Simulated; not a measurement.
Reaction (substitution at a C–C bond): `CCCCN` + NH₃ → `NCCN` + ethane

Computed with an electronic-structure code on PBE0-D4/def2-TZVP structures; ΔE is electronic, products minus reactants. CBS: MP2 limit from def2 TZ/QZ plus the TZ coupled-cluster correction, frozen cores. This one scheme is used for every species. DFT in def2-TZVPP. B3LYP here is the variant with VWN-RPA as its local correlation; programs differ in this. One conformer a species, not always the lowest.

```json
{"level": "r2SCAN-D4", "ΔE (kcal/mol)": "7.1", "difference from CCSD(T)/CBS": "-1.2"}
{"level": "PBE0-D4", "ΔE (kcal/mol)": "7.2", "difference from CCSD(T)/CBS": "-1.1"}
{"level": "B3LYP-D4", "ΔE (kcal/mol)": "6.7", "difference from CCSD(T)/CBS": "-1.6"}
{"level": "ωB97X-V", "ΔE (kcal/mol)": "7.0", "difference from CCSD(T)/CBS": "-1.3"}
{"level": "ωB97M-V", "ΔE (kcal/mol)": "7.5", "difference from CCSD(T)/CBS": "-0.8"}
{"level": "B2PLYP", "ΔE (kcal/mol)": "6.5", "difference from CCSD(T)/CBS": "-1.8"}
{"level": "r2SCAN", "ΔE (kcal/mol)": "6.7", "difference from CCSD(T)/CBS": "-1.6"}
{"level": "PBE0", "ΔE (kcal/mol)": "6.2", "difference from CCSD(T)/CBS": "-2.1"}
{"level": "B3LYP", "ΔE (kcal/mol)": "5.1", "difference from CCSD(T)/CBS": "-3.2"}
{"level": "HF/def2-TZVPP", "ΔE (kcal/mol)": "4.9", "difference from CCSD(T)/CBS": "-3.4"}
{"level": "MP2/def2-TZVPP", "ΔE (kcal/mol)": "8.9", "difference from CCSD(T)/CBS": "0.6"}
{"level": "SCS-MP2/def2-TZVPP", "ΔE (kcal/mol)": "7.9", "difference from CCSD(T)/CBS": "-0.4"}
{"level": "CCSD/def2-TZVPP", "ΔE (kcal/mol)": "7.7", "difference from CCSD(T)/CBS": "-0.6"}
{"level": "SCS-MP2/def2-QZVPP", "ΔE (kcal/mol)": "8.0", "difference from CCSD(T)/CBS": "-0.3"}
{"level": "HF/CBS(def2)", "ΔE (kcal/mol)": "4.9", "difference from CCSD(T)/CBS": "-3.4"}
{"level": "MP2/CBS(def2)", "ΔE (kcal/mol)": "9.2", "difference from CCSD(T)/CBS": "0.9"}
{"level": "CCSD(T)/CBS", "ΔE (kcal/mol)": "8.3", "difference from CCSD(T)/CBS": "0"}
```

Largest T1 diagnostic among the species: 0.009.

The D4 term adds +1.6 kcal/mol with B3LYP and +0.9 kcal/mol with PBE0; it sums over pairs of atoms, weighted by their polarisabilities, and B3LYP, whose exchange is more repulsive, gets the larger term. In def2-TZVPP, CCSD(T) changes the Hartree–Fock value by +3.1 kcal/mol (the triples alone add +0.3 kcal/mol) and MP2 changes it by +4.0 kcal/mol.

CCSD(T)/CBS has its own doubt, a few kJ/mol and more with outer-core shells, so smaller differences from it don't rank the levels.

Wall-clock times of runs on species here (4 to 16 atoms): PBE0-D4/def2-TZVPP single point (4 runs), 0.46 to 1.9 s each on 2 to 4 threads; B3LYP-D4/def2-TZVPP single point (4 runs), 0.83 to 3.4 s each on 2 to 4 threads; wB97X-V/def2-TZVPP single point (4 runs), 1.9 to 5.5 s each on 2 to 4 threads; PBE0-D4/def2-TZVP relaxation (4 runs), 2.4 to 16 s each on 2 to 4 threads; MP2/def2-QZVPP single point (2 runs), 17 to 24 s each on 4 threads; CCSD(T)/def2-QZVPP single point (2 runs), 10 s to 4.8 min each on 2 threads. They ran on various AMD EPYC, Arm Neoverse and Intel Xeon processors (where recorded). Some hosts were shared with other jobs. The program was a development build.
